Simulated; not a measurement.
Stretching the Al1–H2 bond in AlH (multiplicity 1 held). Energies count from the point at 1.662 Å.


Signs of static correlation in cc-pV(D+d)Z, with CASSCF(4,5), from runs.

| R (Å) | T1 of restricted CCSD | ⟨S²⟩ of UHF | largest double amplitude of restricted CCSD | weight of the CASSCF reference in MRCISD | CASSCF natural occupations |
|---|---|---|---|---|---|
| 1.330 | 0.013 | 0.271 | 0.112 | 0.977 | 1.99 1.86 0.07 0.07 0.01 |
| 1.496 | 0.013 | 0.206 | 0.105 | 0.977 | 1.98 1.86 0.07 0.07 0.02 |
| 1.662 | 0.013 | 0.137 | 0.096 | 0.977 | 1.98 1.87 0.06 0.06 0.02 |
| 1.828 | 0.015 | 0.066 | 0.085 | 0.977 | 1.97 1.87 0.06 0.06 0.03 |
| 1.994 | 0.017 | 0.000 | 0.103 | 0.977 | 1.96 1.87 0.06 0.06 0.04 |
| 2.244 | 0.023 | 0.000 | 0.143 | 0.977 | 1.94 1.88 0.07 0.06 0.06 |
| 2.493 | 0.033 | 0.258 | [?] | 0.976 | 1.92 1.87 0.10 0.05 0.05 |
| 2.909 | 0.061 | 0.713 | 0.284 | 0.974 | 1.91 1.80 0.18 0.05 0.05 |
| 3.324 | 0.102 | 0.893 | [?] | 0.970 | 1.91 1.68 0.32 0.05 0.05 |
| 3.823 | 0.161 | 0.973 | 0.614 | 0.967 | 1.91 1.47 0.52 0.05 0.05 |
| 4.488 | 0.229 | 1.005 | 0.896 | 0.965 | 1.91 1.24 0.75 0.05 0.05 |
| 5.319 | 0.275 | 1.014 | 1.131 | 0.964 | 1.91 1.09 0.91 0.05 0.04 |
| 6.648 | 0.291 | 1.015 | 1.258 | 0.964 | 1.91 1.01 0.98 0.05 0.04 |

Complete the blanks.


- 2.493, largest double amplitude of restricted CCSD: 0.190
- 3.324, largest double amplitude of restricted CCSD: 0.411

Doubts at one or more of the structures used: a restricted determinant that unrestricted orbitals would lower (R-CCSD(T)/cc-pV(D+d)Z); T1 above 0.05 (R-CCSD(T)/cc-pV(D+d)Z, U-CCSD(T)/cc-pV(D+d)Z); other coupled-cluster roots lie near (R-CCSD(T)/cc-pV(D+d)Z); a spin-contaminated determinant (U-CCSD(T)/cc-pV(D+d)Z); the program's own flag: large difference (U-CCSD(T)/cc-pV(D+d)Z).
